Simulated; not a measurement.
**AlS: ladder of basis sets from a Python script**

Wanted for AlS: a ladder of basis sets.

Computed with the Python package of the program. The levels of theory stand in the script.

**1. The system**

Bond lengths: Al1–S2 2.180 Å.

The script holds or builds the structure itself.

**2. Script**

The input, als_basis.py:

```python
# -*- coding: utf-8 -*-
"""Basis-set convergence for AlS."""

import dft as az

GEOMETRY = """
Al    0.00000    0.00000    0.00000
S     0.00000    0.00000    2.18000
"""

geometry = az.Crystal.molecule()
for line in GEOMETRY.strip().splitlines():
    symbol, *xyz = line.split()
    geometry = geometry.atom(symbol, [float(v) for v in xyz])

setup = geometry.calculation()
setup = setup.functional("b3lyp", dispersion="d3bj")
setup = setup.spin("collinear", total=1)

energies = {}
for basis in ["STO-3G", "6-31G", "6-31G*", "def2-SVP", "def2-SVPD", "def2-TZVP", "def2-TZVPP"]:
    rep = setup.basis(gaussian=basis).run(threads=1).report
    size = rep["n_frozen"] + rep["n_occupied"][0] + rep["n_virtual"][0]
    energies[basis] = (rep["reference_energy_ev"] / 27.211386246, rep["free_energy_ev"] / 27.211386246)
    print(f"{basis:14s} {size:4d} orbitals  reference {energies[basis][0]:14.6f} Ha  total {energies[basis][1]:14.6f} Ha")

last = energies["def2-TZVPP"][1]
for basis, (_, total) in energies.items():
    print(f"{basis:14s} lies {27.211386 * (total - last):9.4f} eV above def2-TZVPP")
```

**3. The calls as engine input**

The engine receives this input (first run):

```yaml
crystal:
  periodic: [false, false, false]
  atoms:
    - { symbol: Al, position_ang: [0.0, 0.0, 0.0] }
    - { symbol: S, position_ang: [0.0, 0.0, 2.18] }
basis:
  gaussian:
    orbitals: STO-3G
hamiltonian:
  xc: b3lyp
  dispersion: d3bj
magnetization:
  spin_polarized: true
  initial_magnetization: 1.0
```

**4. The run**

On the command line:

```console
$ python als_basis.py
```

The program printed:

```text
STO-3G           18 orbitals  reference    -633.202476 Ha  total    -633.205907 Ha
6-31G            26 orbitals  reference    -640.590199 Ha  total    -640.593630 Ha
6-31G*           38 orbitals  reference    -640.614196 Ha  total    -640.617628 Ha
def2-SVP         36 orbitals  reference    -640.440469 Ha  total    -640.443900 Ha
def2-SVPD        51 orbitals  reference    -640.449073 Ha  total    -640.452505 Ha
def2-TZVP        74 orbitals  reference    -640.665505 Ha  total    -640.668937 Ha
def2-TZVPP       84 orbitals  reference    -640.665589 Ha  total    -640.669020 Ha
STO-3G         lies  203.0816 eV above def2-TZVPP
6-31G          lies    2.0515 eV above def2-TZVPP
6-31G*         lies    1.3985 eV above def2-TZVPP
def2-SVP       lies    6.1258 eV above def2-TZVPP
def2-SVPD      lies    5.8917 eV above def2-TZVPP
def2-TZVP      lies    0.0023 eV above def2-TZVPP
def2-TZVPP     lies    0.0000 eV above def2-TZVPP
```

Wall time 18 s (1 thread of Arm Neoverse V2, shared host); peak memory 0.23 GiB.

**5. Inputs of later runs**

The engine's inputs for some of the other runs:

Run 4, against run 1:

```diff
@@ -8 +8 @@
-    orbitals: STO-3G
+    orbitals: def2-SVP
```

Run 5, against run 1:

```diff
@@ -8 +8 @@
-    orbitals: STO-3G
+    orbitals: def2-SVPD
```

Run 7, against run 1:

```diff
@@ -8 +8 @@
-    orbitals: STO-3G
+    orbitals: def2-TZVPP
```

**6. Run by run**

One row for each of the 7 runs:

```tsv
run	basis	energy (eV)	<S²>	SCF cycles	CPU time (s)
1	STO-3G	-17230.4105	0.75	81	1.9
2	6-31G	-17431.4407	0.76	33	1.1
3	6-31G*	-17432.0937	0.76	42	1.9
4	def2-SVP	-17427.3663	0.76	41	1.8
5	def2-SVPD	-17427.6005	0.76	45	3.3
6	def2-TZVP	-17433.4899	0.76	42	3.8
7	def2-TZVPP	-17433.4922	0.76	40	4
```

**7. Outcome**

```
                           quantity                                                value
                      runs compared                                                    7
change of the total from set to set  -201.030, -0.653, +4.727, -0.234, -5.889, -0.002 eV
```

What this shows: Against STO-3G: 6-31G -7387.7 mHa, 6-31G* -7411.7 mHa, def2-SVP -7238.0 mHa, def2-SVPD -7246.6 mHa, def2-TZVP -7463.0 mHa and def2-TZVPP -7463.1 mHa. The last step alone is -0.08 mHa (these two sets differ little on atoms other than hydrogen). From the first set to the last the time grows from 1.9 to 4.0 s. What to keep in mind:
- The geometry is a force-field or estimated start, not a minimum of this method, and the last set is no limit. Much of the fall in a total is atomic energy, which cancels in bond and reaction energies.
- The species is open-shell (spin multiplicity 2).
- Total less reference energy is the dispersion correction.
- b3lyp holds the VWN-RPA fit, as in Gaussian; the form of ORCA and Turbomole is b3lyp5.
- Totals across families of basis sets mostly measure their core functions.
- The spin state was assumed, and another may lie lower.
